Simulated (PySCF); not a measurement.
# Highest orbital energy against ionisation energy along group 16

Calculated with PySCF 2.14, no spin-orbit coupling. Each cell gives −ε(HOMO) / ΔSCF in eV; NIST values include spin-orbit coupling, (s) semi-empirical, (t) theoretical.

| species | UHF | LDA | PBE | PBE0 | r2SCAN | NIST (lowest levels) |
| --- | --- | --- | --- | --- | --- | --- |
| O (aug-cc-pCVTZ-DK, spin-free X2C) | 14.191 / 12.022 | 7.447 / 14.000 | 7.590 / 14.058 | 9.476 / 13.845 | 7.919 / 13.715 | 13.618 |
| S (aug-cc-pCVTZ-DK, spin-free X2C) | 10.313 / 9.223 | 6.161 / 10.556 | 6.147 / 10.421 | 7.409 / 10.393 | 6.406 / 10.364 | 10.360 |
| Te (aug-cc-pwCVTZ-DK3, spin-free X2C) | 8.505 / 7.735 | 5.417 / 9.017 | 5.281 / 8.743 | 6.299 / 8.740 | 5.513 / 8.749 | 9.010 |
| Po (aug-cc-pwCVTZ-DK3, spin-free X2C) | 7.989 / 7.280 | 5.179 / 8.633 | 5.005 / 8.327 | 5.958 / 8.306 | 5.200 / 8.269 | 8.418 |

Task: How far is −ε(HOMO) from ΔSCF on average for each method, and why?

Result: UHF 1.18 eV; LDA -4.50 eV; PBE -4.38 eV; PBE0 -3.04 eV; r2SCAN -4.01 eV. Hartree-Fock orbital energies lack relaxation and so exceed the ΔSCF value; semilocal functionals have convex E(N) from self-interaction, so their HOMO lies far too high; exact exchange moves hybrids part of the way back.
